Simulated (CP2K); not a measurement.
# r2SCAN/aug-cc-pVTZ run of AlCl (SMILES [Al][Cl])

Aim: the vertical singlet–triplet gap of AlCl at r2SCAN/aug-cc-pVTZ, from 2 runs. 

The calculation is run with CP2K 2026.2.

3 further runs of the same task are left out: 3 that didn't finish.

## 1. Starting point

AlCl has 2 atoms, charge 0, and is taken as a singlet. SMILES: `[Al][Cl]`. Geometry: the measured bond length.

Bond lengths: Al1–Cl2 2.130 Å.

## 2. The energy at r2SCAN/aug-cc-pVTZ

File mol.inp:

```
&GLOBAL
  PROJECT mol
  RUN_TYPE ENERGY
  PRINT_LEVEL MEDIUM
&END GLOBAL
&FORCE_EVAL
  METHOD QUICKSTEP
  &DFT
    BASIS_SET_FILE_NAME ./aug_cc_pvtz.basis
    POTENTIAL_FILE_NAME POTENTIAL
    CHARGE 0
    MULTIPLICITY 1
    &QS
      METHOD GAPW
      EPS_DEFAULT 1.0E-10
    &END QS
    &MGRID
      CUTOFF 280
      REL_CUTOFF 50
      NGRIDS 4
    &END MGRID
    &POISSON
      PERIODIC NONE
      POISSON_SOLVER MULTIPOLE
    &END POISSON
    &SCF
      SCF_GUESS ATOMIC
      EPS_SCF 1.0E-07
      MAX_SCF 80
      ADDED_MOS 3
      &DIAGONALIZATION
        ALGORITHM STANDARD
      &END DIAGONALIZATION
      &MIXING
        METHOD DIRECT_P_MIXING
        ALPHA 0.4
      &END MIXING
    &END SCF
    &XC
      &XC_FUNCTIONAL
        &MGGA_X_R2SCAN
        &END MGGA_X_R2SCAN
        &MGGA_C_R2SCAN
        &END MGGA_C_R2SCAN
      &END XC_FUNCTIONAL
    &END XC
    &PRINT
      &MOMENTS
        PERIODIC F
        REFERENCE COM
        MAX_MOMENT 1
      &END MOMENTS
      &MO ON
        ENERGIES T
        OCCUPATION_NUMBERS T
        NDIGITS 6
        &EACH
          QS_SCF 0
        &END EACH
        ADD_LAST NUMERIC
      &END MO
      &LOWDIN ON
      &END LOWDIN
      &HIRSHFELD OFF
      &END HIRSHFELD
    &END PRINT
  &END DFT
  &SUBSYS
    &CELL
      ABC [angstrom] 8.6 8.6 10.7
      PERIODIC NONE
    &END CELL
    &COORD
      SCALED T
      Al   0.50000000   0.50000000   0.40046201
      Cl   0.50000000   0.50000000   0.59953799
    &END COORD
    &KIND Al
      BASIS_SET aug-cc-pVTZ
      POTENTIAL ALL
      LEBEDEV_GRID 194
      RADIAL_GRID 100
    &END KIND
    &KIND Cl
      BASIS_SET aug-cc-pVTZ
      POTENTIAL ALL
      LEBEDEV_GRID 194
      RADIAL_GRID 100
    &END KIND
  &END SUBSYS
&END FORCE_EVAL
```

Launch:

```bash
OMP_NUM_THREADS=1 cp2k.psmp mol.inp > mol.out
```

What it wrote (excerpt; [...] marks lines left out):

```text
CP2K| version string:                                       CP2K version 2026.2
[...]
 GLOBAL| Method name                                                        CP2K
[...]
 GLOBAL| Run type                                                         ENERGY
[...]
 DFT| Spin restricted Kohn-Sham (RKS) calculation                            RKS
 DFT| Multiplicity                                                             1
[...]
 DFT| Charge                                                                   0
[...]
 FUNCTIONAL| MGGA_X_R2SCAN:
[...]
 FUNCTIONAL| MGGA_C_R2SCAN:
[...]
 QS| Method:                                                                GAPW
[...]
 QS| Density cutoff [a.u.]:                                                140.0
[...]
 QS| Relative density cutoff [a.u.]:                                        25.0
[...]
                             - Atoms:                                          2
[...]
                             - Spherical basis functions:                    100
[...]
 Number of electrons:                                                         30
[...]
     1 P_Mix/Diag. 0.40E+00    1.6     0.84644114      -702.6722483622 -7.03E+02
[...]
    15 DIIS/Diag.  0.16E-07    1.7     0.00000004      -702.6489727083  4.21E-12
  *** SCF run converged in    15 steps ***
[...]
  Overlap energy of the core charge distribution:               0.00000000207827
  Self energy of the core charge distribution:               -304.78469264067684
  Core Hamiltonian energy:                                   -398.69852710157841
  Hartree energy:                                              47.93322876499855
  Exchange-correlation energy:                                 -7.75596737057681
[...]
                     Mulliken Population Analysis
 #  Atom  Element  Kind  Atomic population                           Net charge
       1     Al       1         12.717553                              0.282447
       2     Cl       2         17.282447                             -0.282447
 # Total charge                             30.000000                 -0.000000
[...]
  Dipole moment [Debye]
    X= -0.6508426E-08 Y= -0.6508432E-08 Z= -0.1305434E+01  Total=      1.3054341
 ENERGY| Total FORCE_EVAL ( QS ) energy [hartree]           -702.648972708341944
[...]
```

Wall time 27 s (1 thread of Arm Neoverse V1, shared host); peak memory 0.54 GiB.

## 3. The triplet, same level

File calc.inp:

```
&GLOBAL
   PROJECT calc
   RUN_TYPE ENERGY
   PRINT_LEVEL MEDIUM
&END

&FORCE_EVAL
   METHOD Quickstep
   &DFT
      BASIS_SET_FILE_NAME ./aug_cc_pvtz.basis
      POTENTIAL_FILE_NAME POTENTIAL
      CHARGE 0
      MULTIPLICITY 3
      UNRESTRICTED_KOHN_SHAM T
      &QS
         METHOD GAPW
         EPS_DEFAULT 1.0E-10
      &END
      &MGRID
         CUTOFF 280
         REL_CUTOFF 50
         NGRIDS 4
      &END
      &POISSON
         PERIODIC NONE
         POISSON_SOLVER MULTIPOLE
      &END
      &SCF
         SCF_GUESS ATOMIC
         EPS_SCF 1.0E-06
         MAX_SCF 30
         &OT ON
            MINIMIZER DIIS
            PRECONDITIONER FULL_ALL
         &END
         &OUTER_SCF
            EPS_SCF 1.0E-06
            MAX_SCF 5
         &END
      &END
      &XC
         &XC_FUNCTIONAL
            &MGGA_X_R2SCAN
            &END
            &MGGA_C_R2SCAN
            &END
         &END
      &END
      &PRINT
         &MOMENTS
            PERIODIC F
            REFERENCE COM
            MAX_MOMENT 1
         &END
         &MO_CUBES
            NLUMO 1
            NHOMO -1
            WRITE_CUBE F
         &END
         &LOWDIN ON
         &END
         &HIRSHFELD OFF
         &END
         &MO_MOLDEN ON
            NDIGITS 8
            NLUMO 1
         &END
      &END
   &END
   &SUBSYS
      &CELL
         ABC [angstrom] 8.6 8.6 10.7
         PERIODIC NONE
      &END
      &COORD
         UNIT bohr
         Al     0.0000000     0.0000000     0.0000000
         Cl     0.0000000     0.0000000     4.0253302
      &END
      &TOPOLOGY
         &CENTER_COORDINATES
         &END
      &END
      &KIND Al
         BASIS_SET aug-cc-pVTZ
         POTENTIAL ALL
         LEBEDEV_GRID 194
         RADIAL_GRID 100
      &END
      &KIND Cl
         BASIS_SET aug-cc-pVTZ
         POTENTIAL ALL
         LEBEDEV_GRID 194
         RADIAL_GRID 100
      &END
   &END
&END
```

Launch:

```bash
OMP_NUM_THREADS=1 cp2k.psmp -i calc.inp -o calc.out
```

What it wrote (excerpt; [...] marks lines left out):

```text
CP2K| version string:                                       CP2K version 2026.2
[...]
 GLOBAL| Method name                                                        CP2K
[...]
 GLOBAL| Run type                                                         ENERGY
[...]
 DFT| Spin unrestricted (spin-polarized) Kohn-Sham calculation               UKS
 DFT| Multiplicity                                                             3
[...]
 DFT| Charge                                                                   0
[...]
 FUNCTIONAL| MGGA_X_R2SCAN:
[...]
 FUNCTIONAL| MGGA_C_R2SCAN:
[...]
 QS| Method:                                                                GAPW
[...]
 QS| Density cutoff [a.u.]:                                                140.0
[...]
 QS| Relative density cutoff [a.u.]:                                        25.0
[...]
                             - Atoms:                                          2
[...]
                             - Spherical basis functions:                    100
[...]
 Number of electrons:                                                         16
[...]
     1 OT DIIS     0.15E+00    3.1     0.15118621      -685.3637443391 -6.85E+02
[...]
    24 OT DIIS     0.15E+00    3.3     0.00000040      -702.5534547038 -6.47E-09
  *** SCF run converged in    24 steps ***
[...]
  Overlap energy of the core charge distribution:               0.00000000207827
  Self energy of the core charge distribution:               -304.78469264067684
  Core Hamiltonian energy:                                   -398.66795653856036
  Hartree energy:                                              48.04143442026442
  Exchange-correlation energy:                                 -7.75831586188249
[...]
                     Mulliken Population Analysis
 #  Atom  Element  Kind  Atomic population (alpha,beta) Net charge  Spin moment
       1     Al       1         7.318743     5.461022     0.220235     1.857722
       2     Cl       2         8.681257     8.538978    -0.220235     0.142278
 # Total charge and spin       16.000000    14.000000     0.000000     2.000000
[...]
  Dipole moment [Debye]
    X=  0.2501530E-05 Y=  0.2051034E-04 Z= -0.1748534E+01  Total=      1.7485338
[...]
 HOMO - LUMO gap [eV] :    3.614240
 ENERGY| Total FORCE_EVAL ( QS ) energy [hartree]           -702.553454703806210
[...]
```

Wall time 3.1 min (1 thread of Arm Neoverse V1, shared host); peak memory 0.67 GiB.

## 4. Results

At r2SCAN/aug-cc-pVTZ:

```
                                        quantity          value
                           singlet: total energy  -702.64897 Eh
                          singlet: dipole moment         1.31 D
                            singlet: HOMO energy       -6.12 eV
                            singlet: LUMO energy       -2.15 eV
                          singlet: HOMO–LUMO gap        3.97 eV
                           triplet: total energy  -702.55345 Eh
                          triplet: dipole moment         1.75 D
     triplet: HOMO energy (highest over α and β)       -3.51 eV
                                   triplet: ⟨S²⟩          2.003
vertical energy of the triplet above the singlet       2.599 eV
```

What this shows: At this shape the triplet lies 2.60 eV (251 kJ/mol) above the singlet.
